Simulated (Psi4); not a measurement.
**[S3]2− ([S3]2-) at HF/6-31G(d) (spherical functions, sweep point 8)**

Aim: the vertical singlet–triplet gap of [S3]2− ([S3]2-) at HF/6-31G* (spherical functions, sweep point 8), from 2 runs. 

The results are computed with Psi4 1.11.

2 further runs of the same task are left out: 2 set aside as unsound or not needed.

## (1) The molecule

[S3]2− has 3 atoms, charge -2, and is taken as a singlet. The coordinates come from a GFN2-xTB relaxation.

Bond lengths: S1–S2 2.028 Å, S2–S3 2.028 Å. Angles: S1–S2–S3 112.4°.

## (2) The energy at HF/6-31G(d) (spherical functions, sweep point 8)

The input, calc.dat:

```
memory 1.6 GB

molecule system {
  -2 1
  S      1.34848967    -0.30063653     2.95581512
  S     -0.76626505     1.19109438     0.12846358
  S     -0.58222462    -0.89043895    -3.08427870
  units au
  symmetry c1
}

set basis 6-31G*
set puream true
set scf_type pk

e_tot, wfn = energy('scf', return_wfn=True)
```

On the command line:

```console
$ psi4 calc.dat calc.out -n 1
```

calc.out:

```text
Psi4 1.11 release

   => Loading Basis Set <=

    Name: 6-31G*
    Role: ORBITAL
    Keyword: BASIS

         ---------------------------------------------------------
                                   SCF
                              RHF Reference
                        1 Threads,   1525 MiB Core
         ---------------------------------------------------------

  ==> Geometry <==

    Molecular point group: c1
    Full point group: Cs

    Geometry (in Bohr), charge = -2, multiplicity = 1:

       Center              X                  Y                   Z               Mass
    ------------   -----------------  -----------------  -----------------  -----------------
         S            1.010114035938    -3.102470492905    -0.000000000000    31.972071174400
         S           -1.415688773850    -0.134837413770     0.000000000000    31.972071174400
         S            0.405574737912     3.237307906675    -0.000000000000    31.972071174400

  Running in c1 symmetry.

  Rotational constants: A =      0.62069  B =      0.09285  C =      0.08077 [cm^-1]
  Rotational constants: A =  18607.81322  B =   2783.52332  C =   2421.32052 [MHz]
  Nuclear repulsion =  173.783652772933920

  Charge       = -2
  Multiplicity = 1
  Electrons    = 50
  Nalpha       = 25
  Nbeta        = 25

  ==> Algorithm <==

  SCF Algorithm Type is PK.
  DIIS enabled.
  MOM disabled.
  Fractional occupation disabled.
  Guess Type is SAD.
  Energy threshold   = 1.00e-06
  Density threshold  = 1.00e-06
  Integral threshold = 1.00e-12

  ==> Primary Basis <==

  Basis Set: 6-31G*
    Blend: 6-31G*
    Number of shells: 24
    Number of basis functions: 54
    Number of Cartesian functions: 57
    Spherical Harmonics?: true
    Max angular momentum: 2

  ==> Integral Setup <==

  Using in-core PK algorithm.
   Calculation information:
      Number of atoms:                   3
      Number of AO shells:              24
      Number of primitives:             81
      Number of atomic orbitals:        57
      Number of basis functions:        54

      Integral cutoff                 1.00e-12
      Number of threads:                 1

  Performing in-core PK
  Using 2206710 doubles for integral storage.
  We computed 39278 shell quartets total.
  Whereas there are 45150 unique shell quartets.

  ==> DiskJK: Disk-Based J/K Matrices <==

    J tasked:                  Yes
    K tasked:                  Yes
    wK tasked:                  No
    Memory [MiB]:             1144
    Schwarz Cutoff:          1E-12

  Minimum eigenvalue in the overlap matrix is 1.7958307593E-02.
  Reciprocal condition number of the overlap matrix is 5.1025255237E-03.
    Using symmetric orthogonalization.

  ==> Pre-Iterations <==

  SCF Guess: Superposition of Atomic Densities via on-the-fly atomic UHF (no occupation information).

   -------------------------
    Irrep   Nso     Nmo
   -------------------------
     A         54      54
   -------------------------
    Total      54      54
   -------------------------

  ==> Iterations <==

                        Total Energy        Delta E     RMS |[F,P]|

   @RHF iter SAD: -1191.97594341225317   -1.19198e+03   0.00000e+00
   @RHF iter   1: -1192.32658559667289   -3.50642e-01   5.85307e-03 DIIS/ADIIS
   @RHF iter   2: -1192.40559464749617   -7.90091e-02   1.98179e-03 DIIS/ADIIS
   @RHF iter   3: -1192.41311448514921   -7.51984e-03   3.75497e-04 DIIS/ADIIS
   @RHF iter   4: -1192.41364419540287   -5.29710e-04   1.31149e-04 DIIS/ADIIS
   @RHF iter   5: -1192.41372233411857   -7.81387e-05   4.06695e-05 DIIS
   @RHF iter   6: -1192.41373072096758   -8.38685e-06   1.48455e-05 DIIS
   @RHF iter   7: -1192.41373227495455   -1.55399e-06   4.54398e-06 DIIS
   @RHF iter   8: -1192.41373244894748   -1.73993e-07   8.60059e-07 DIIS
  Energy and wave function converged.

  ==> Post-Iterations <==

    Orbital Energies [Eh]
    ---------------------

    Doubly Occupied:

       1A    -91.560929     2A    -91.500720     3A    -91.500704
       4A     -8.575433     5A     -8.514547     6A     -8.514532
       7A     -6.258144     8A     -6.256020     9A     -6.253889
      10A     -6.198017    11A     -6.198016    12A     -6.194105
      13A     -6.194104    14A     -6.193735    15A     -6.193733
      16A     -0.645119    17A     -0.492018    18A     -0.340280
      19A     -0.091587    20A     -0.075948    21A     -0.070921
      22A      0.044581    23A      0.061785    24A      0.066704
      25A      0.125933

    Virtual:

      26A      0.502502    27A      0.547200    28A      0.812651
      29A      0.840127    30A      0.890705    31A      0.893468
      32A      0.912654    33A      0.915879    34A      0.939612
      35A      0.963300    36A      0.965009    37A      0.988921
      38A      1.056978    39A      1.094384    40A      1.275730
      41A      1.291782    42A      1.337570    43A      1.436278
      44A      1.445843    45A      1.489394    46A      1.490993
      47A      1.500162    48A      1.502054    49A      1.525500
      50A      1.632333    51A      1.650517    52A      1.689815
      53A      1.918732    54A      1.990660

    Final Occupation by Irrep:
              A
    DOCC [    25 ]
    NA   [    25 ]
    NB   [    25 ]

  @RHF Final Energy: -1192.41373244894748

   => Energetics <=

    Nuclear Repulsion Energy =            173.7836527729339196
    One-Electron Energy =               -2017.3477372067122815
    Two-Electron Energy =                 651.1503519848306496
    Total Energy =                      -1192.4137324489477123

Computation Completed

Properties will be evaluated at   0.000000,   0.000000,   0.000000 [a0]

Properties computed using the SCF density matrix

 Multipole Moments:

 ------------------------------------------------------------------------------------
     Multipole            Electronic (a.u.)      Nuclear  (a.u.)        Total (a.u.)
 ------------------------------------------------------------------------------------

 L = 1.  Multiply by 2.5417464519 to convert [e a0] to [Debye]
 Dipole X            :         -0.6927622           -0.0000000           -0.6927622
 Dipole Y            :         -0.0658548           -0.0000000           -0.0658548
 Dipole Z            :         -0.0000000            0.0000000           -0.0000000
 Magnitude           :                                                    0.6958853

 ------------------------------------------------------------------------------------

	total time  =          1 seconds =       0.02 minutes

    Psi4 run time: 0:00:00.68
```

Wall time 1.4 s (1 thread of AMD EPYC 9R14 (Zen 4), shared host); peak memory 0.21 GiB.

## (3) The triplet at the same level

The input, job.in:

```
memory 1.6 GB

molecule {
  -2 3
  S      1.34848967    -0.30063653     2.95581512
  S     -0.76626505     1.19109438     0.12846358
  S     -0.58222462    -0.89043895    -3.08427870
  units bohr
  symmetry c1
}

set reference uhf
set puream true
set scf_type pk
set maxiter 150

E, wfn = energy('scf/6-31G*', return_wfn=True)
```

On the command line:

```console
$ psi4 job.in job.out -n 1
```

job.out:

```text
Psi4 1.11 release

   => Loading Basis Set <=

    Name: 6-31G*
    Role: ORBITAL
    Keyword: BASIS

         ---------------------------------------------------------
                                   SCF
                              UHF Reference
                        1 Threads,   1525 MiB Core
         ---------------------------------------------------------

  ==> Geometry <==

    Molecular point group: c1
    Full point group: Cs

    Geometry (in Bohr), charge = -2, multiplicity = 3:

       Center              X                  Y                   Z               Mass
    ------------   -----------------  -----------------  -----------------  -----------------
         S            1.010114035938    -3.102470492905    -0.000000000000    31.972071174400
         S           -1.415688773850    -0.134837413770     0.000000000000    31.972071174400
         S            0.405574737912     3.237307906675    -0.000000000000    31.972071174400

  Running in c1 symmetry.

  Rotational constants: A =      0.62069  B =      0.09285  C =      0.08077 [cm^-1]
  Rotational constants: A =  18607.81322  B =   2783.52332  C =   2421.32052 [MHz]
  Nuclear repulsion =  173.783652772933920

  Charge       = -2
  Multiplicity = 3
  Electrons    = 50
  Nalpha       = 26
  Nbeta        = 24

  ==> Algorithm <==

  SCF Algorithm Type is PK.
  DIIS enabled.
  MOM disabled.
  Fractional occupation disabled.
  Guess Type is SAD.
  Energy threshold   = 1.00e-06
  Density threshold  = 1.00e-06
  Integral threshold = 1.00e-12

  ==> Primary Basis <==

  Basis Set: 6-31G*
    Blend: 6-31G*
    Number of shells: 24
    Number of basis functions: 54
    Number of Cartesian functions: 57
    Spherical Harmonics?: true
    Max angular momentum: 2

  ==> Integral Setup <==

  Using in-core PK algorithm.
   Calculation information:
      Number of atoms:                   3
      Number of AO shells:              24
      Number of primitives:             81
      Number of atomic orbitals:        57
      Number of basis functions:        54

      Integral cutoff                 1.00e-12
      Number of threads:                 1

  Performing in-core PK
  Using 2206710 doubles for integral storage.
  We computed 39278 shell quartets total.
  Whereas there are 45150 unique shell quartets.

  ==> DiskJK: Disk-Based J/K Matrices <==

    J tasked:                  Yes
    K tasked:                  Yes
    wK tasked:                  No
    Memory [MiB]:             1144
    Schwarz Cutoff:          1E-12

  Minimum eigenvalue in the overlap matrix is 1.7958307593E-02.
  Reciprocal condition number of the overlap matrix is 5.1025255237E-03.
    Using symmetric orthogonalization.

  ==> Pre-Iterations <==

  SCF Guess: Superposition of Atomic Densities via on-the-fly atomic UHF (no occupation information).

   -------------------------
    Irrep   Nso     Nmo
   -------------------------
     A         54      54
   -------------------------
    Total      54      54
   -------------------------

  ==> Iterations <==

                        Total Energy        Delta E     RMS |[F,P]|

   @UHF iter SAD: -1191.97594341225317   -1.19198e+03   0.00000e+00
   @UHF iter   1: -1192.20686763546860   -2.30924e-01   6.22670e-03 DIIS/ADIIS
   @UHF iter   2: -1192.29447960203720   -8.76120e-02   2.37008e-03 DIIS/ADIIS
   @UHF iter   3: -1192.30583187336515   -1.13523e-02   5.27908e-04 DIIS/ADIIS
   @UHF iter   4: -1192.30708303904771   -1.25117e-03   2.42416e-04 DIIS/ADIIS
   @UHF iter   5: -1192.30752369988204   -4.40661e-04   1.53702e-04 DIIS/ADIIS
   @UHF iter   6: -1192.30771006435748   -1.86364e-04   8.59926e-05 DIIS
   @UHF iter   7: -1192.30782151492008   -1.11451e-04   3.40160e-05 DIIS
   @UHF iter   8: -1192.30783835961643   -1.68447e-05   1.28892e-05 DIIS
   @UHF iter   9: -1192.30784047394286   -2.11433e-06   5.87292e-06 DIIS
   @UHF iter  10: -1192.30784090375369   -4.29811e-07   2.15220e-06 DIIS
   @UHF iter  11: -1192.30784095838180   -5.46281e-08   7.62291e-07 DIIS
  Energy and wave function converged.

  ==> Post-Iterations <==

   @Spin Contamination Metric:   3.630710612E-02
   @S^2 Expected:                2.000000000E+00
   @S^2 Observed:                2.036307106E+00
   @S   Expected:                1.000000000E+00
   @S   Observed:                1.000000000E+00

    Orbital Energies [Eh]
    ---------------------

    Alpha Occupied:

       1A    -91.593520     2A    -91.500735     3A    -91.500651
       4A     -8.610122     5A     -8.515512     6A     -8.515437
       7A     -6.295774     8A     -6.287670     9A     -6.284863
      10A     -6.201173    11A     -6.201105    12A     -6.198274
      13A     -6.198207    14A     -6.192629    15A     -6.192545
      16A     -0.689807    17A     -0.517588    18A     -0.387425
      19A     -0.129428    20A     -0.120116    21A     -0.119696
      22A      0.020722    23A      0.050501    24A      0.052695
      25A      0.079297    26A      0.227189

    Alpha Virtual:

      27A      0.511934    28A      0.794796    29A      0.819769
      30A      0.873788    31A      0.878133    32A      0.879794
      33A      0.879892    34A      0.927747    35A      0.930969
      36A      0.948253    37A      0.981679    38A      1.030129
      39A      1.074609    40A      1.241991    41A      1.268034
      42A      1.292174    43A      1.389741    44A      1.413602
      45A      1.475489    46A      1.476900    47A      1.484841
      48A      1.485492    49A      1.518073    50A      1.591618
      51A      1.613150    52A      1.667838    53A      1.891414
      54A      1.971649

    Beta Occupied:

       1A    -91.583196     2A    -91.495221     3A    -91.495114
       4A     -8.596311     5A     -8.509125     6A     -8.509020
       7A     -6.283560     8A     -6.273583     9A     -6.264839
      10A     -6.190256    11A     -6.190143    12A     -6.188004
      13A     -6.187895    14A     -6.185630    15A     -6.185517
      16A     -0.620383    17A     -0.469665    18A     -0.309769
      19A     -0.082052    20A     -0.066806    21A     -0.007935
      22A      0.068668    23A      0.079370    24A      0.103382

    Beta Virtual:

      25A      0.398382    26A      0.531784    27A      0.549021
      28A      0.809703    29A      0.843303    30A      0.896719
      31A      0.898108    32A      0.923961    33A      0.928057
      34A      0.949164    35A      0.979394    36A      0.988283
      37A      0.995107    38A      1.058754    39A      1.096567
      40A      1.287774    41A      1.297850    42A      1.358545
      43A      1.435131    44A      1.463326    45A      1.503716
      46A      1.505203    47A      1.515126    48A      1.515906
      49A      1.540087    50A      1.651466    51A      1.661806
      52A      1.700565    53A      1.924092    54A      1.999950

    Final Occupation by Irrep:
              A
    DOCC [    24 ]
    SOCC [     2 ]
    NA   [    26 ]
    NB   [    24 ]

  @UHF Final Energy: -1192.30784095838180

   => Energetics <=

    Nuclear Repulsion Energy =            173.7836527729339196
    One-Electron Energy =               -2016.9185367947370651
    Two-Electron Energy =                 650.8270430634213426
    Total Energy =                      -1192.3078409583818029

  UHF NO Occupations:
  HONO-2 :   24  A 1.9905768
  HONO-1 :   25  A 1.0000000
  HONO-0 :   26  A 1.0000000
  LUNO+0 :   27  A 0.0094232
  LUNO+1 :   28  A 0.0035832
  LUNO+2 :   29  A 0.0021499
  LUNO+3 :   30  A 0.0016270

Computation Completed

Properties will be evaluated at   0.000000,   0.000000,   0.000000 [a0]

Properties computed using the SCF density matrix

 Multipole Moments:

 ------------------------------------------------------------------------------------
     Multipole            Electronic (a.u.)      Nuclear  (a.u.)        Total (a.u.)
 ------------------------------------------------------------------------------------

 L = 1.  Multiply by 2.5417464519 to convert [e a0] to [Debye]
 Dipole X            :         -0.9794524           -0.0000000           -0.9794524
 Dipole Y            :         -0.0919842           -0.0000000           -0.0919842
 Dipole Z            :          0.0000000            0.0000000            0.0000000
 Magnitude           :                                                    0.9837622

 ------------------------------------------------------------------------------------

	total time  =          1 seconds =       0.02 minutes

    Psi4 run time: 0:00:00.72
```

It took 1.5 s on 1 thread of AMD EPYC 9R14 (Zen 4), shared host; peak memory 0.21 GiB.

## (4) Summary of results

At HF/6-31G* (spherical functions, sweep point 8):

| quantity | value |
| --- | --- |
| singlet: total energy | -1192.41373 Eh |
| singlet: HOMO energy | 3.43 eV |
| singlet: LUMO energy | 13.67 eV |
| singlet: HOMO–LUMO gap (to an unbound level, set by the basis) | 10.25 eV |
| triplet: total energy | -1192.30784 Eh |
| triplet: HOMO energy (highest over α and β) | 6.18 eV |
| triplet: LUMO energy (lowest over α and β) | 10.84 eV |
| triplet: ⟨S²⟩ | 2.036 |
| vertical energy of the triplet above the singlet | 2.881 eV |

What this shows: At this shape the triplet lies 2.88 eV (66 kcal/mol) above the singlet. Its highest level lies above zero, so the electron may be held by the basis, which then sets this gap. The HOMO (singlet) lies at positive energy, 3.43 eV: the electron is unbound at this level or held by a compact basis; values depend on the basis. The HOMO (triplet) lies at positive energy, 6.18 eV: the electron is unbound at this level or held by a compact basis; values depend on the basis.
